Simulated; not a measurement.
Input for the program: SC-NEVPT2 on SA-CASSCF(12,9)/cc-pV(Q+d)Z on SO2 (SMILES O=S=O), 2S+1 = 3, a spin state set in the input, which need not be the lowest. Files ending in .json are basis or fitting sets from the Basis Set Exchange.

Input:
```yaml
crystal:
  periodic: [false, false, false]
  atoms:
    - {symbol: O, position_ang: [-1.23050770, -0.39238009, 0.00000000]}
    - {symbol: S, position_ang: [-0.00788686, 0.36567011, 0.00000000]}
    - {symbol: O, position_ang: [1.24628141, -0.33896014, 0.00000000]}
basis:
  gaussian:
    orbitals: cc-pV_Q+d_Z.json
magnetization: {spin_polarized: false, initial_magnetization: 2}
correlation: {method: sc_nevpt2, electrons: outside_noble_gas, active_space: {window: {electrons: 12, orbitals: 9}, states: [{multiplicity: 1, weights: [1]}, {multiplicity: 3, weights: [1]}]}}
output: {orbitals: {seedname: ./end}}
```

The log:

```
WARN dft: RAYON_NUM_THREADS=1 ignored (pool sized by the plan → 1); use --threads N
Functional definition: HF
integrals: 0.32 GiB planned
2147 factors; integrals over basis functions are off by at most 1.3e-7 eV
mean field: 0.78 GiB planned
mean field evaluation 1: about -14886.6664 eV, gradient 4.0e1 eV
mean field evaluation 2: about -14886.8476 eV, gradient 4.0e1 eV
mean field evaluation 4: about -14890.1588 eV, gradient 4.0e0 eV
mean field evaluation 8: about -14890.2385 eV, gradient 5.7e-1 eV
mean field evaluation 16: about -14890.2430 eV, gradient 3.3e-6 eV
mean field evaluation 32: about -14889.0640 eV, gradient 2.8e-2 eV
mean field evaluation 64: about -14890.3945 eV, gradient 1.0e-6 eV
mean field evaluation 96: about -14888.8919 eV, gradient 1.2e1 eV
mean field evaluation 128: about -14889.7591 eV, gradient 4.4e0 eV
mean field -14890.39447229 eV, -547.2119037847 hartree, gradient 2.7e-6 eV, S^2 2.000000; 13 other end points of the search recorded, 0 dependent functions left out
reference -14890.29865479 eV, -547.2083825564 hartree; 17, 15 occupied and 157, 159 virtual orbitals, 2147 factors
configuration interaction: 0.48 GiB planned
configuration interaction: 0.03 GiB planned
state -14896.39794217 eV, -547.4325272335 hartree
state -14896.39794217 eV, -547.4325272335 hartree; corrected -14911.71719554 eV, -547.9954994112 hartree
configuration interaction: 0.02 GiB planned
state -14892.48188848 eV, -547.2886149150 hartree
state -14892.48188848 eV, -547.2886149150 hartree; corrected -14908.24735413 eV, -547.8679850913 hartree
Total energy: -14909.98227484 eV, -547.9317422513 hartree
```

Self-consistency was reached. The last total energy is the mean of the averaged states.

Cost: about 2.5 core-minutes (a rough figure).
